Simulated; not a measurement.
Input (B3LYP-D3(BJ)/def2-TZVP):

Input:
```yaml
crystal:
  periodic: [false, false, false]
  atoms:
    - {symbol: Al, position_ang: [0.40991190, 0.16637575, -0.64379107]}
    - {symbol: H, position_ang: [-0.40593166, -0.11593236, 0.62965429]}
basis:
  gaussian:
    orbitals: def2-TZVP
hamiltonian:
  xc: b3lyp
  dispersion: d3bj
magnetization: {spin_polarized: true, initial_magnetization: 2}
relax: {f_tol: 0.002, max_steps: 150}
```

Output:

```
Functional definition: B3LYP
integrals: 0.00 GiB planned
303 factors; their error is unknown
mean field: 0.09 GiB planned
mean field evaluation 1: about -6610.0230 eV, gradient 7.5e0 eV
mean field evaluation 2: about -6610.2220 eV, gradient 5.8e0 eV
mean field evaluation 4: about -6610.5939 eV, gradient 2.5e-1 eV
mean field evaluation 8: about -6610.6034 eV, gradient 3.8e-3 eV
mean field evaluation 16: about -6610.6045 eV, gradient 4.4e-2 eV
mean field -6610.60339306 eV, -242.9351938672 hartree, gradient 1.1e-5 eV, S^2 2.003019; 1 other end points of the search recorded, 0 dependent functions left out
the calculation of the forces begins
reference -6610.60356372 eV, -242.9352001387 hartree; 8, 6 occupied and 35, 37 virtual orbitals, 303 factors
relax step   1: F+E_penalty+E_count = -6610.62739731 eV  Δ(F+E_penalty+E_count) = +0.000e0 eV  max|allowed force component| = 7.079e-1 eV/Å  Δτ_max = 0.0000 Å  (41 SCF iters, accepted)
these checks for a lower state are left out or cut short: starts, cluster_reference, orbital_swaps, neighbouring_geometries, increment
integrals: 0.00 GiB planned
303 factors; their error is unknown
mean field: 0.09 GiB planned
mean field -6610.62764535 eV, -242.9360851221 hartree, gradient 2.1e-5 eV, S^2 2.003491; 0 other end points of the search recorded, 0 dependent functions left out
the calculation of the forces begins
reference -6610.62781594 eV, -242.9360913912 hartree; 8, 6 occupied and 35, 37 virtual orbitals, 303 factors
relax step   2: F+E_penalty+E_count = -6610.65167849 eV  Δ(F+E_penalty+E_count) = -2.428e-2 eV  max|allowed force component| = 2.241e-1 eV/Å  Δτ_max = 0.0219 Å  (26 SCF iters, accepted)
these checks for a lower state are left out or cut short: starts, cluster_reference, orbital_swaps, neighbouring_geometries, increment
integrals: 0.00 GiB planned
303 factors; their error is unknown
mean field: 0.09 GiB planned
mean field evaluation 32: about -6610.6308 eV, gradient 2.3e-5 eV
mean field -6610.63077246 eV, -242.9362000415 hartree, gradient 2.5e-5 eV, S^2 2.003769; 0 other end points of the search recorded, 0 dependent functions left out
the calculation of the forces begins
reference -6610.63094312 eV, -242.9362063129 hartree; 8, 6 occupied and 35, 37 virtual orbitals, 303 factors
relax step   3: F+E_penalty+E_count = -6610.65483000 eV  Δ(F+E_penalty+E_count) = -3.152e-3 eV  max|allowed force component| = 1.131e-2 eV/Å  Δτ_max = 0.0113 Å  (27 SCF iters, accepted)
these checks for a lower state are left out or cut short: starts, cluster_reference, orbital_swaps, neighbouring_geometries, increment
integrals: 0.00 GiB planned
303 factors; their error is unknown
mean field: 0.09 GiB planned
mean field -6610.63077371 eV, -242.9362000874 hartree, gradient 3.5e-5 eV, S^2 2.003798; 0 other end points of the search recorded, 0 dependent functions left out
the calculation of the forces begins
reference -6610.63094437 eV, -242.9362063591 hartree; 8, 6 occupied and 35, 37 virtual orbitals, 303 factors
relax step   4: F+E_penalty+E_count = -6610.65483407 eV  Δ(F+E_penalty+E_count) = -4.069e-6 eV  max|allowed force component| = 8.201e-3 eV/Å  Δτ_max = 0.0011 Å  (20 SCF iters, accepted)
these checks for a lower state are left out or cut short: starts, cluster_reference, orbital_swaps, neighbouring_geometries, increment
integrals: 0.00 GiB planned
303 factors; their error is unknown
mean field: 0.09 GiB planned
mean field -6610.63077949 eV, -242.9362002998 hartree, gradient 1.5e-5 eV, S^2 2.003786; 0 other end points of the search recorded, 0 dependent functions left out
the calculation of the forces begins
reference -6610.63095015 eV, -242.9362065714 hartree; 8, 6 occupied and 35, 37 virtual orbitals, 303 factors
relax step   5: F+E_penalty+E_count = -6610.65483864 eV  Δ(F+E_penalty+E_count) = -4.577e-6 eV  max|allowed force component| = 1.664e-5 eV/Å  Δτ_max = 0.0005 Å  (20 SCF iters, accepted)
integrals: 0.00 GiB planned
303 factors; their error is unknown
mean field: 0.09 GiB planned
mean field evaluation 64: about -6610.6308 eV, gradient 3.8e-5 eV
mean field -6610.63077949 eV, -242.9362002998 hartree, gradient 1.5e-5 eV, S^2 2.003786; 2 other end points of the search recorded, 0 dependent functions left out
the calculation of the forces begins
reference -6610.63095015 eV, -242.9362065714 hartree; 8, 6 occupied and 35, 37 virtual orbitals, 303 factors
Total energy: -6610.65500930 eV, -242.9370907290 hartree
Atom 0 at     0.427853     0.172584    -0.671796 Å, force     0.000011     0.000004    -0.000017 eV/Å
Atom 1 at    -0.423873    -0.122141     0.657659 Å, force    -0.000011    -0.000004     0.000017 eV/Å
Dipole moment:     0.063691     0.022039    -0.099415 e Å
```

This is an excited triplet: at this geometry the singlet lies 1.87 eV lower at CCSD(T)/CBS(aug-cc-pV(T+d)Z,aug-cc-pV(Q+d)Z).
